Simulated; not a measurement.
The input, for the program:

```yaml
crystal:
  periodic: [false, false, false]
  atoms:
    - {symbol: C, position_ang: [0.000000, 0.000000, 0.000000]}
    - {symbol: F, position_ang: [0.000000, 0.000000, 1.316000]}
basis:
  gaussian: {orbitals: 6-31G}
total_charge: 1
magnetization: {spin_polarized: false, initial_magnetization: 2}
correlation: {active_space: {window: {electrons: 6, orbitals: 8}, states: [{multiplicity: 3, weights: [0.5, 1, 1]}], root: 2}}
```

```sh
$ dft run in.yaml --threads 1 --pin off --events-out ev --progress --plain --max-ram 2393MiB
```

Output:

```
344 factors; integrals over basis functions are off by at most 4.3e-8 eV
mean field evaluation 1: about -3712.1821 eV, gradient 5.1e1 eV
mean field evaluation 2: about -3712.1949 eV, gradient 5.1e1 eV
mean field evaluation 4: about -3718.1271 eV, gradient 6.3e0 eV
mean field evaluation 8: about -3718.4327 eV, gradient 1.9e-1 eV
mean field evaluation 16: about -3714.9324 eV, gradient 4.5e0 eV
mean field evaluation 32: about -3717.4439 eV, gradient 1.0e1 eV
mean field evaluation 64: about -3715.3664 eV, gradient 4.3e-2 eV
mean field -3718.43286571 eV, -136.6498873706 hartree, gradient 1.8e-6 eV, S^2 2.000000; 8 other end points of the search recorded, 0 dependent functions left out
reference -3718.43286571 eV, -136.6498873706 hartree; 8, 6 occupied and 10, 12 virtual orbitals, 344 factors
state -3720.88866777 eV, -136.7401364318 hartree
state -3720.09918913 eV, -136.7111236267 hartree
state -3716.84554746 eV, -136.5915545009 hartree
1 active orbitals were swapped for others, from the solution at -3718.75033938 eV, -136.6615543127 hartree to that at -3719.03625891 eV, -136.6720616615 hartree; typed "places" are swapped only where nearly empty or full, and so, without "given_window_search", are "orbital_numbers", "shells" and a window whose orbitals a file names under [Active]
Total energy: -3716.84554746 eV, -136.5915545009 hartree
```

Ran on 1 thread of Arm Neoverse V1, shared host: 32 s wall, 0.13 GiB peak host memory.
